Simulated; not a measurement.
Al2CdS4 (I-4, No. 82) was calculated with r²SCAN-D4 (plane waves, PAW).

Numerical settings: plane-wave cutoff 560 eV, 10×10×10 k mesh, Fermi–Dirac smearing 0.01 eV, scalar-relativistic PAW data made under PBE.

Computed at the level's own relaxed cell.

Question: Predict the lattice parameter c, volume per atom, lattice parameter a, pressure derivative B′ of the bulk modulus and smallest direct gap on the k points sampled.

Answer: 
lattice parameter c: 10.117 Å
volume per atom: 22.37 Å³/atom
lattice parameter a: 5.564 Å
pressure derivative B′ of the bulk modulus: 3.8
smallest direct gap on the k points sampled: 3.52 eV

Note: the bulk modulus comes from volumes at which shape and atoms were relaxed.

Spin–orbit coupling is not included.
